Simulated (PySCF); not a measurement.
# Substituent effects on chemical shifts

Parent skeleton `[cH:1]1[cH:2][cH:3][n:4][cH:5][cH:6]1`; one hydrogen on atom 2 is replaced by X. Hydrogens on one atom are averaged.

Non-relativistic, equivalent nuclei averaged, gas phase, one computed conformer. Geometry: GFN2-xTB; GIAO PBE0/pcSseg-1 shieldings; PySCF 2.14.

Referencing at the same level of theory: 13C and 1H vs TMS; 15N against NH3.

Parent (X = H): C1 141.4, C2 128.5, C3 156.1, N4 361.9, C5 156.1, C6 128.5, H(C1) 7.93, H(C3) 9.00, H(C5) 9.00 ppm. Effects are Δδ = δ(X) − δ(H), positive for deshielding.

Task: Order these by the shift of H(C3), most shielded first.
A. X = CH2CF3
B. X = SOCH3
C. X = CH3
D. X = CHO

Result: B (-0.33 ppm), C (-0.14 ppm), A (-0.02 ppm), D (+0.21 ppm).

Task: Order these by the shift of N4, most shielded first.
A. X = CH2OCH3
B. X = CH2CF3
C. X = CH2NH2

Result: A (-3.1 ppm), B (+0.9 ppm), C (+3.8 ppm).

Task: Order these by the shift of C1, most shielded first.
A. X = CH2CF3
B. X = CH3
C. X = SOCH3
D. X = ethynyl
E. X = CH2OCH3

Result: C (-5.2 ppm), E (-1.7 ppm), B (+0.3 ppm), A (+3.0 ppm), D (+5.4 ppm).

Experimental scales use liquid or dissolved standards, which lie at an offset from isolated NH3 (liquid NH3: subtract about 20 ppm). Unscaled 15N shifts of sp2 nitrogen come out 20 to 40 ppm too high even then.

Time and hardware: 10 timed runs behind this (PBE0/pcSseg-1 NMR shielding; inputs of 11 to 18 atoms) took 8 to 33 s of wall time each (median 20 s), on one thread (processor not recorded).
